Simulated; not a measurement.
Ideal-gas functions of `C#CC(O)Cl` at 500 K and 1 bar, from a frequency run at PBE0-D4/def2-TZVP.

Molar mass 90.51 g/mol, point group C1 (symmetry number 1), electronic degeneracy 1, moments of inertia 81.541, 165.667, 233.793 u Å². Harmonic wavenumbers (cm⁻¹, unscaled): 166, 223, 335, 421, 468, 595, 691, 712, 715, 952, 1137, 1241, 1293, 1430, 2246, 3137, 3480, 3828.

Use S(trans) = R[1.5 ln M + 2.5 ln T − 1.1517]; rotational temperatures θ = 24.2544 K / I; S(rot) = R[ln(√π/σ · √(T³/θAθBθC)) + 1.5]; for each mode x = 1.438777 ν̃/T, S = R[x/(eˣ − 1) − ln(1 − e⁻ˣ)] and H = RT x/(eˣ − 1); 1 cm⁻¹ = 0.0119627 kJ/mol; R = 8.31446 J/(mol·K).

By hand: the entropy, in J/(mol·K).

Translation 175.8. Rotation: θ = 0.2975, 0.1464, 0.1037 K, giving 117.2. Vibration, mode by mode: 14.54, 12.14, 8.93, 7.21, 6.44, 4.79, 3.85, 3.67, 3.64, 2.13, 1.39, 1.10, 0.97, 0.70, 0.10, 0.01, 0.00, 0.00, in all 71.6. Electronic 0.0. Sum 364.6 J/(mol·K).

By hand: H − E and G − E in kJ/mol, counted from the electronic energy.

Zero-point energy ½ × 23070 × 0.0119627 = 138.0; thermal vibration 20.6; translation, rotation and pV give 4 RT = 16.6. H − E = 175.2 kJ/mol, and G − E = 175.2 − 500 × 364.6/1000 = -7.1 kJ/mol.

Vibration gives 20 % of the entropy. The sum counts one conformer and one mirror image; others add a mixing term.

Wall-clock times of runs on this molecule (8 atoms): PBE0-D4/def2-TZVP relaxation, 52 s; PBE0-D4/def2-TZVP vibrational analysis, 2.2 min. They ran on 2 threads of Arm Neoverse V2. The hosts were shared with other jobs. The program was a development build.
